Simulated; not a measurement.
# One shape, several levels: quartet PH2

Aim: a comparison of 6 runs (U-r2SCAN/6-31G*, U-r2SCAN0/6-31G*, UB2PLYP/6-31G*, UPBE/6-31G*, USVWN5/6-31G*, RPA@PBE/6-31G*) of quartet PH2. 

The results are computed with an electronic-structure code.

39 further runs of the same task are left out: 39 set aside as unsound or not needed.

## Step 1: The structure to begin with

The species is PH2 (3 atoms), meant as a quartet with charge 0. As SMILES of the parent species, `[PH2]`. Geometry: relaxed at PBE0-D4/def2-TZVP. That shape belongs to the parent species and isn't relaxed for this state.

Bond lengths: P1–H2 1.424 Å, P1–H3 1.424 Å. Angles: H2–P1–H3 91.5°.

## Step 2: A single-point energy at U-r2SCAN/6-31G(d) (spherical functions) (run 1)

molecule.yaml reads:

```yaml
basis:
  gaussian: {orbitals: 6-31G_st_-spherical.json}
crystal:
  periodic: [false, false, false]
  atoms:
    - symbol: P
      position_ang: [0.525730, -0.309370, 0.258210]
    - symbol: H
      position_ang: [0.114640, 1.051490, 0.176750]
    - symbol: H
      position_ang: [-0.640370, -0.742120, -0.434970]
total_charge: 0
magnetization: {spin_polarized: true, initial_magnetization: 3}
hamiltonian: {xc: r2scan}
accuracy: high
```

The basis set 6-31G* is read from a file made from the Basis Set Exchange's data (not shown).

Launch:

```console
$ dft run molecule.yaml --threads 1 --pin off --max-ram 3480MiB --events-out events.jsonl --progress --plain --runs-dir runs
```

Standard output:

```text
Warning: RAYON_NUM_THREADS=1 ignored (pool sized by the plan → 1); use --threads N
Functional definition: r2SCAN
  name "r2SCAN"
  parameter k0 = 0.174
  parameter k1 = 0.065
  parameter a1 = 4.9479
  exchange = r2scan_x(k0 = k0, k1 = k1, a1 = a1)
  correlation = r2scan_c
382 factors; integrals over basis functions are off by at most 3.4e-9 eV
mean field evaluation 1: about -9312.2062 eV, gradient 5.2e0 eV
mean field evaluation 2: about -9312.4361 eV, gradient 1.9e0 eV
mean field evaluation 4: about -9312.4709 eV, gradient 5.6e-2 eV
mean field evaluation 8: about -9312.4629 eV, gradient 3.6e-3 eV
mean field evaluation 16: about -9312.4629 eV, gradient 1.9e-7 eV
mean field -9312.46293527 eV, -342.2267006571 hartree, gradient 1.6e-8 eV, S^2 3.752768; 1 other end points of the search recorded, 0 dependent functions left out
reference -9312.46293667 eV, -342.2267007084 hartree; 10, 7 occupied and 12, 15 virtual orbitals, 382 factors
Total energy: -9312.46293667 eV, -342.2267007084 hartree
```

Wall time 2.6 s (1 thread of Arm Neoverse V1, shared host); peak memory 0.15 GiB.

## Step 3: A single-point energy at U-r2SCAN0/6-31G(d) (spherical functions) (run 2)

job.yaml reads:

```yaml
crystal:
  periodic: [false, false, false]
  atoms:
    - {symbol: P, position_ang: [0.525730, -0.309370, 0.258210]}
    - {symbol: H, position_ang: [0.114640, 1.051490, 0.176750]}
    - {symbol: H, position_ang: [-0.640370, -0.742120, -0.434970]}
basis:
  gaussian: {orbitals: 6-31G_st_-spherical.json}
magnetization: {spin_polarized: true, initial_magnetization: 3}
hamiltonian: {xc: {name: r2SCAN0}}
accuracy: high
```

The basis set 6-31G* is read from a file made from the Basis Set Exchange's data (not shown).

Launch:

```console
$ dft run job.yaml --threads 1 --pin off --max-ram 3480MiB --events-out events.jsonl --progress --plain --runs-dir runs
```

Standard output:

```text
Warning: RAYON_NUM_THREADS=1 ignored (pool sized by the plan → 1); use --threads N
Functional definition: r2SCAN0
  name "r2SCAN0"
  parameter a = 0.25
[... 3 set-up lines as earlier in the session ...]
  exchange = (1 - a)*r2scan_x(k0 = k0, k1 = k1, a1 = a1) + a*exact_x
[... 1 set-up line as earlier in the session ...]
382 factors; integrals over basis functions are off by at most 3.4e-9 eV
mean field evaluation 1: about -9312.1755 eV, gradient 4.3e0 eV
mean field evaluation 2: about -9312.3535 eV, gradient 1.1e0 eV
mean field evaluation 4: about -9312.3825 eV, gradient 4.8e-1 eV
mean field evaluation 8: about -9312.3848 eV, gradient 3.5e-3 eV
mean field evaluation 16: about -9312.3848 eV, gradient 2.3e-7 eV
mean field -9312.38480404 eV, -342.2238293873 hartree, gradient 3.7e-8 eV, S^2 3.753236; 1 other end points of the search recorded, 0 dependent functions left out
reference -9312.38480510 eV, -342.2238294265 hartree; 10, 7 occupied and 12, 15 virtual orbitals, 382 factors
Total energy: -9312.38480510 eV, -342.2238294265 hartree
```

It took 2.7 s on 1 thread of Arm Neoverse V1, shared host; peak memory 0.15 GiB.

Run 3 isn't shown in full; the table further down has it.

## Step 4: A single-point energy at UPBE/6-31G(d) (spherical functions) (run 4)

molecule.yaml reads:

```yaml
crystal:
  periodic: [false, false, false]
  atoms:
    - {symbol: P, position_ang: [0.525730, -0.309370, 0.258210]}
    - {symbol: H, position_ang: [0.114640, 1.051490, 0.176750]}
    - {symbol: H, position_ang: [-0.640370, -0.742120, -0.434970]}
basis:
  gaussian:
    orbitals: 6-31G_st_-spherical.json
hamiltonian:
  xc: {name: PBE}
accuracy: high
magnetization:
  spin_polarized: true
  initial_magnetization: 3
```

The basis set 6-31G* is read from a file made from the Basis Set Exchange's data (not shown).

Launch:

```console
$ dft run molecule.yaml --threads 1 --pin off --max-ram 3480MiB --events-out events.jsonl --progress --plain --runs-dir runs
```

Standard output:

```text
Warning: RAYON_NUM_THREADS=1 ignored (pool sized by the plan → 1); use --threads N
Functional definition: PBE
  name "PBE"
  parameter kappa = 0.804
  parameter beta = 0.06672455060314922
  exchange = pbe_x(kappa = kappa, mu = beta*pi^2/3)
  correlation = pbe_c(beta = beta)
382 factors; integrals over basis functions are off by at most 3.4e-9 eV
mean field evaluation 1: about -9308.3209 eV, gradient 5.9e0 eV
mean field evaluation 2: about -9308.5427 eV, gradient 3.1e0 eV
mean field evaluation 4: about -9308.6216 eV, gradient 8.9e-2 eV
mean field evaluation 8: about -9308.6140 eV, gradient 3.5e-4 eV
mean field evaluation 16: about -9308.6140 eV, gradient 2.1e-8 eV
mean field -9308.61399861 eV, -342.0852548438 hartree, gradient 1.5e-8 eV, S^2 3.751397; 1 other end points of the search recorded, 0 dependent functions left out
reference -9308.61400104 eV, -342.0852549332 hartree; 10, 7 occupied and 12, 15 virtual orbitals, 382 factors
Total energy: -9308.61400104 eV, -342.0852549332 hartree
```

Wall time 1.1 s (1 thread of Arm Neoverse V1, shared host); peak memory 0.095 GiB.

Run 5 isn't shown in full; the table further down has it.

## Step 5: A single-point energy at RPA@PBE/6-31G(d) (spherical functions) (run 6)

in.yaml reads:

```yaml
crystal:
  periodic: [false, false, false]
  atoms:
    - {symbol: P, position_ang: [0.525730, -0.309370, 0.258210]}
    - {symbol: H, position_ang: [0.114640, 1.051490, 0.176750]}
    - {symbol: H, position_ang: [-0.640370, -0.742120, -0.434970]}
basis:
  gaussian: {orbitals: 6-31G_st_-spherical.json}
magnetization: {spin_polarized: true, initial_magnetization: 3}
hamiltonian: {xc: pbe}
correlation: {method: rpa, frozen_orbitals: {H: 0, P: 5}}
accuracy: high
```

The basis set 6-31G* is read from a file made from the Basis Set Exchange's data (not shown).

Launch:

```console
$ dft run in.yaml --threads 1 --pin off --max-ram 3480MiB --events-out events.jsonl --progress --plain --runs-dir runs
```

Standard output (excerpt; [...] marks lines left out):

```text
Warning: RAYON_NUM_THREADS=1 ignored (pool sized by the plan → 1); use --threads N
[... 6 set-up lines as earlier in the session ...]
382 factors; integrals over basis functions are off by at most 3.4e-9 eV
mean field evaluation 1: about -9308.3209 eV, gradient 5.9e0 eV
mean field evaluation 2: about -9308.3118 eV, gradient 5.9e0 eV
mean field evaluation 4: about -9308.6124 eV, gradient 5.0e-1 eV
mean field evaluation 8: about -9308.6140 eV, gradient 4.0e-3 eV
mean field evaluation 16: about -9308.6140 eV, gradient 2.0e-8 eV
mean field -9308.61399861 eV, -342.0852548438 hartree, gradient 1.8e-8 eV, S^2 3.751397; 2 other end points of the search recorded, 0 dependent functions left out
5 core orbitals not correlated: weight in the atoms' cores, before any rotation towards them, 1.000 or more for the frozen orbitals, at most 0.000 for the correlated occupied ones
reference -9296.16811734 eV, -341.6278771431 hartree; 5, 2 occupied and 12, 15 virtual orbitals, 382 factors
Total energy: -9300.46149337 eV, -341.7856558022 hartree
```

It took 1.2 s on 1 thread of Arm Neoverse V1, shared host; peak memory 0.1 GiB.

## Step 6: The series

```csv
run,level,frozen core orbitals,energy (Eh),⟨S²⟩,wall time
1,U-r2SCAN/6-31G* (spherical functions),–,-342.226701,3.753,2.6 s
2,U-r2SCAN0/6-31G* (spherical functions),–,-342.223829,3.753,2.7 s
3,UB2PLYP/6-31G* (spherical functions),5,-342.100479,3.753,1.5 s
4,UPBE/6-31G* (spherical functions),–,-342.085255,3.751,1.1 s
5,USVWN5/6-31G* (spherical functions),–,-340.949291,3.751,0.67 s
6,RPA@PBE/6-31G* (spherical functions),5,-341.785656,3.751,1.2 s
```

## Step 7: Summary of results

| quantity | value |
| --- | --- |
| run 6: total energy | -341.78566 Eh |
| run 6: RPA correlation energy (valence) | -157.8 mEh |
| run 6: ⟨S²⟩ of the reference determinant | 3.751 |

**Reading.** Totals of different functionals can't be ranked against each other. All runs together took 9.8 s, the longest 2.7 s.
